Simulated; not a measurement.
The gradient vanishes at this geometry of acetic acid (point group Cs).

```xyz
8

C     -0.9528    -0.1569     0.0093
C      0.4616     0.3120    -0.1835
O      1.3399    -0.4568     0.5078
O      0.8132     1.2444    -0.8572
H     -1.6292     0.4895    -0.5426
H     -1.0516    -1.1862    -0.3397
H     -1.2064    -0.1473     1.0705
H      2.2252    -0.0986     0.3354
```
Charge 0, spin multiplicity 1.

### Question
A frequency calculation with B3LYP (VWN5)/def2-TZVP, unrestricted follows. What does it show?

### Answer
Minimum. Modes (cm⁻¹): 73, 425, 547, 586, 669, 859, 998, 1070, 1200, 1337, 1409, 1470, 1477, 1818, 3053, 3110, 3161, 3724. No other multiplicity that converged ends lower. At this point <S²> = 0.00.
